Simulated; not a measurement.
A nudged elastic band was laid between two geometries of BClH3N + H2 (8 atoms, charge 0, multiplicity 1).

The calculation used an electronic-structure code, RKS BLYP-D4/def2-SVP.

```yaml
movable_images: 5
climbing_image: yes
spring: 5.0 eV/Å²
optimiser: quadratic models (default)
start_path: through a guess of the saddle point
force_threshold: 0.05 eV/Å
iteration_limit: 60
end_points: relaxed
```

First end point:

```xyz
8
Properties=species:S:1:pos:R:3
B 0.092 -0.775 0.150
N -0.052 -0.211 1.423
H -0.936 -0.198 1.937
H 0.733 0.198 1.933
H 1.162 -0.781 -0.411
Cl -1.324 -1.502 -0.668
H -0.569 3.236 1.423
H -0.475 2.488 1.278
```

Last end point:

```xyz
8
Properties=species:S:1:pos:R:3
B 0.046 0.329 0.076
N -0.220 0.361 1.707
H -0.459 -0.585 2.047
H 0.606 0.695 2.228
H 1.016 -0.397 -0.077
Cl -1.539 -0.417 -0.602
H 0.199 1.496 -0.251
H -1.020 0.972 1.937
```

(1) What changes between the two ends?

(2) What energy profile does the band end with?

(3) What is the geometry of the highest image?

Results:

(1) Bonds broken: H7–H8. Bonds formed: B1–H7, N2–H8. BClH3N + H2 becomes BClH5N.

(2) It converged. The highest image is number 4 of 0 to 6, 41.4 kcal/mol above the first end and 37.8 kcal/mol above the last; the last end lies 3.5 kcal/mol above the first. Neighbouring images differ by up to 1.6 eV, so the band resolves the path poorly. A vibrational analysis at the climbing image gives one clearly imaginary mode, 1328i cm⁻¹: a first-order saddle point. The orbitals stay closed-shell, which can raise the energy where a bond breaks towards radicals; this wasn't checked here.

```tsv
image	path coordinate (Å)	energy (kcal/mol)	H7–H8 (Å)	B1–H7 (Å)	N2–H8 (Å)
0	0.00	0.0	0.77	4.26	2.74
1	0.92	0.2	0.77	3.81	2.76
2	1.83	0.9	0.77	3.18	2.76
3	2.75	8.6	0.77	2.29	2.22
4	3.67	41.4	1.03	1.43	1.39
5	4.90	5.2	2.38	1.22	1.03
6	6.13	3.5	2.56	1.22	1.03
```

(3) 
```xyz
8
Properties=species:S:1:pos:R:3
B -0.067 0.161 0.263
N -0.090 0.244 1.827
H -0.967 -0.033 2.281
H 0.730 -0.098 2.335
H 1.049 0.055 -0.200
Cl -1.406 -0.798 -0.524
H -0.371 1.544 0.038
H -0.250 1.380 1.045
```

Run time: 2.2 min on 2 threads of Intel(R) Xeon(R) Platinum 8259CL CPU @ 2.50GHz (Skylake/Cascade Lake) (shared host), peak memory 0.16 GiB.
